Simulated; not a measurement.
The multiplicity was assumed; other spin states weren't computed. The geometry has D3d symmetry (within 0.05 Å) and had no frequency check at the DFT level, so a distortion to lower symmetry isn't ruled out.

Species: C20 cage (charge 0, multiplicity 1).

Level of theory: CAM-B3LYP-D3(BJ)/def2-SVP. No frequencies were computed at this level.

Input:
```yaml
crystal:
  periodic: [false, false, false]
  atoms:
    - { symbol: C, position_ang: [0.196355, 2.054828, 0.021636] }
    - { symbol: C, position_ang: [0.951982, 1.482596, 1.07038] }
    - { symbol: C, position_ang: [0.659982, 1.438962, -1.200507] }
    - { symbol: C, position_ang: [1.759553, 0.53944, -0.933698] }
    - { symbol: C, position_ang: [1.938151, 0.527986, 0.468355] }
    - { symbol: C, position_ang: [-1.234555, 1.641308, 0.20157] }
    - { symbol: C, position_ang: [0.03298, 0.695246, 1.860043] }
    - { symbol: C, position_ang: [-1.314168, 0.828629, 1.355592] }
    - { symbol: C, position_ang: [-0.421702, 0.687369, -1.778371] }
    - { symbol: C, position_ang: [-1.570878, 0.79511, -0.91998] }
    - { symbol: C, position_ang: [1.314168, -0.82862, -1.355571] }
    - { symbol: C, position_ang: [-0.03298, -0.695238, -1.860023] }
    - { symbol: C, position_ang: [1.570877, -0.795099, 0.919998] }
    - { symbol: C, position_ang: [1.234555, -1.641299, -0.20155] }
    - { symbol: C, position_ang: [0.421701, -0.68736, 1.778389] }
    - { symbol: C, position_ang: [-1.759554, -0.53943, 0.933718] }
    - { symbol: C, position_ang: [-0.659982, -1.438951, 1.200526] }
    - { symbol: C, position_ang: [-1.93815, -0.527975, -0.468335] }
    - { symbol: C, position_ang: [-0.951982, -1.482587, -1.07036] }
    - { symbol: C, position_ang: [-0.196355, -2.054817, -0.021616] }
basis:
  gaussian: { orbitals: def2-svp }
hamiltonian:
  xc: cam_b3lyp
  dispersion: d3bj
relax:
  max_steps: 150
```

Output:

```
Functional definition: CAM-B3LYP
3376 factors; integrals over basis functions are off by at most 3.5e-4 eV
917 factors; integrals over basis functions are off by at most 3.2e-7 eV
mean field evaluation 1: about -20686.4697 eV, gradient 5.3e1 eV
mean field evaluation 2: about -20687.2808 eV, gradient 5.4e1 eV
mean field evaluation 4: about -20693.2978 eV, gradient 1.6e0 eV
mean field evaluation 8: about -20693.4485 eV, gradient 5.4e-2 eV
mean field evaluation 16: about -20693.4485 eV, gradient 5.2e-4 eV
mean field -20693.44852870 eV, -760.4702069065 hartree, gradient 8.1e-5 eV, S^2 0.000000; 0 other end points of the search recorded, 0 dependent functions left out
reference -20693.44864228 eV, -760.4702110805 hartree; 60, 60 occupied and 220, 220 virtual orbitals, 3376 factors
relax step   1: F+E_penalty+E_count = -20694.52093698 eV  Δ(F+E_penalty+E_count) = +0.000e0 eV  max|allowed force component| = 6.577e-1 eV/Å  Δτ_max = 0.0000 Å  (44 SCF iters, accepted)
these checks for a lower state are left out or cut short: starts, cluster_reference, orbital_swaps, neighbouring_geometries, increment
3376 factors; integrals over basis functions are off by at most 3.5e-4 eV
917 factors; integrals over basis functions are off by at most 3.2e-7 eV
mean field -20693.51186846 eV, -760.4725345998 hartree, gradient 1.9e-5 eV, S^2 0.000000; 0 other end points of the search recorded, 0 dependent functions left out
reference -20693.51198206 eV, -760.4725387743 hartree; 60, 60 occupied and 220, 220 virtual orbitals, 3376 factors
relax step   2: F+E_penalty+E_count = -20694.58105436 eV  Δ(F+E_penalty+E_count) = -6.012e-2 eV  max|allowed force component| = 2.601e-1 eV/Å  Δτ_max = 0.0176 Å  (46 SCF iters, accepted)
these checks for a lower state are left out or cut short: starts, cluster_reference, orbital_swaps, neighbouring_geometries, increment
3376 factors; integrals over basis functions are off by at most 3.5e-4 eV
917 factors; integrals over basis functions are off by at most 3.2e-7 eV
mean field evaluation 32: about -20693.3741 eV, gradient 3.1e-3 eV
mean field -20693.51730697 eV, -760.4727344615 hartree, gradient 1.7e-5 eV, S^2 0.000000; 0 other end points of the search recorded, 0 dependent functions left out
reference -20693.51742056 eV, -760.4727386356 hartree; 60, 60 occupied and 220, 220 virtual orbitals, 3376 factors
relax step   3: F+E_penalty+E_count = -20694.58618325 eV  Δ(F+E_penalty+E_count) = -5.129e-3 eV  max|allowed force component| = 6.864e-2 eV/Å  Δτ_max = 0.0027 Å  (47 SCF iters, accepted)
these checks for a lower state are left out or cut short: starts, cluster_reference, orbital_swaps, neighbouring_geometries, increment
3376 factors; integrals over basis functions are off by at most 3.5e-4 eV
917 factors; integrals over basis functions are off by at most 3.2e-7 eV
mean field -20693.51714351 eV, -760.4727284544 hartree, gradient 2.0e-5 eV, S^2 0.000000; 0 other end points of the search recorded, 0 dependent functions left out
reference -20693.51725710 eV, -760.4727326287 hartree; 60, 60 occupied and 220, 220 virtual orbitals, 3376 factors
relax step   4: F+E_penalty+E_count = -20694.58659430 eV  Δ(F+E_penalty+E_count) = -4.110e-4 eV  max|allowed force component| = 5.318e-3 eV/Å  Δτ_max = 0.0012 Å  (39 SCF iters, accepted)
3376 factors; integrals over basis functions are off by at most 3.5e-4 eV
917 factors; integrals over basis functions are off by at most 3.2e-7 eV
mean field evaluation 64: about -20693.5171 eV, gradient 2.3e-4 eV
mean field -20693.51714351 eV, -760.4727284544 hartree, gradient 2.0e-5 eV, S^2 0.000000; 1 other end points of the search recorded, 0 dependent functions left out
reference -20693.51725710 eV, -760.4727326287 hartree; 60, 60 occupied and 220, 220 virtual orbitals, 3376 factors
Total energy: -20694.58670788 eV, -760.5120342200 hartree
Atom 0 at     0.202450     2.063918     0.031579 Å, force     0.002559    -0.001190    -0.003194 eV/Å
Atom 1 at     0.953797     1.497183     1.067564 Å, force    -0.003217     0.000653     0.004491 eV/Å
Atom 2 at     0.663642     1.431671    -1.183059 Å, force    -0.000067     0.000464    -0.002256 eV/Å
Atom 3 at     1.773841     0.541250    -0.928467 Å, force    -0.002579     0.004542    -0.000441 eV/Å
Atom 4 at     1.949586     0.533721     0.459846 Å, force     0.001304    -0.005318     0.000929 eV/Å
Atom 5 at    -1.241771     1.646331     0.213134 Å, force    -0.002599    -0.002069    -0.002503 eV/Å
Atom 6 at     0.029042     0.701208     1.842481 Å, force     0.000570    -0.000769     0.000937 eV/Å
Atom 7 at    -1.323757     0.839646     1.354146 Å, force     0.003031     0.002385     0.003485 eV/Å
Atom 8 at    -0.418810     0.682669    -1.766241 Å, force    -0.000130     0.000093    -0.000483 eV/Å
Atom 9 at    -1.565933     0.788135    -0.902664 Å, force    -0.000498    -0.000080    -0.001985 eV/Å
Atom 10 at     1.323757    -0.839637    -1.354125 Å, force    -0.003031    -0.002385    -0.003485 eV/Å
Atom 11 at    -0.029042    -0.701200    -1.842461 Å, force    -0.000570     0.000769    -0.000937 eV/Å
Atom 12 at     1.565932    -0.788124     0.902682 Å, force     0.000498     0.000080     0.001985 eV/Å
Atom 13 at     1.241771    -1.646322    -0.213114 Å, force     0.002599     0.002069     0.002503 eV/Å
Atom 14 at     0.418809    -0.682660     1.766259 Å, force     0.000130    -0.000093     0.000483 eV/Å
Atom 15 at    -1.773842    -0.541240     0.928487 Å, force     0.002579    -0.004542     0.000441 eV/Å
Atom 16 at    -0.663642    -1.431660     1.183078 Å, force     0.000067    -0.000464     0.002256 eV/Å
Atom 17 at    -1.949585    -0.533711    -0.459826 Å, force    -0.001304     0.005318    -0.000929 eV/Å
Atom 18 at    -0.953796    -1.497175    -1.067544 Å, force     0.003217    -0.000653    -0.004491 eV/Å
Atom 19 at    -0.202450    -2.063907    -0.031559 Å, force    -0.002559     0.001190     0.003194 eV/Å
Dipole moment:     0.000000    -0.000000     0.000000 e Å
```

Cost: about 9 core-minutes (a rough figure).
